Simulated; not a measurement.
Program: an electronic-structure code.

Input:

```yaml
crystal:
  periodic: [false, false, false]
  atoms:
    - { symbol: Si, position_ang: [0.000313, 0.025552, 0.004649] }
    - { symbol: C, position_ang: [-0.00267, -0.003662, 1.872376] }
    - { symbol: H, position_ang: [-1.019234, -0.109301, 2.265852] }
    - { symbol: H, position_ang: [0.599375, -0.833399, 2.257591] }
    - { symbol: H, position_ang: [0.417244, 0.93094, 2.263354] }
    - { symbol: H, position_ang: [1.345496, 0.096697, -0.52785] }
    - { symbol: H, position_ang: [-0.80428, 1.112257, -0.514806] }
    - { symbol: Cl, position_ang: [-0.850344, -1.765785, -0.711367] }
basis:
  gaussian: { orbitals: STO-3G }
hamiltonian:
  xc: r2scan
md:
  timestep: 0.25
  n_steps: 25
  ensemble: nve
  temperature: 200.0
  initial_velocities: maxwell_boltzmann
  seed: 166584
  temperature_schedule: [{ n_steps: 10, end_temperature: 100.0 }]
```

Command:

```bash
$ dft run input.yaml --threads 1 --pin off --max-ram 2048MiB --backend cpu --events-out ev --progress --plain --runs-dir out
```

Task: What does the program answer?

Result: The program refused the input.

```
Error: invalid value for `md.temperature_schedule`: only applies to ensemble: nvt_langevin, nvt_nose_hoover or npt_langevin, whose set-point it moves — drop it or switch ensemble
```

The r2SCAN/STO-3G dynamics run behind this (8 atoms in its input) lasted 0.03 s of wall time on one thread of Arm Neoverse V1. The host was shared, so the time is rough. The program was a development build.
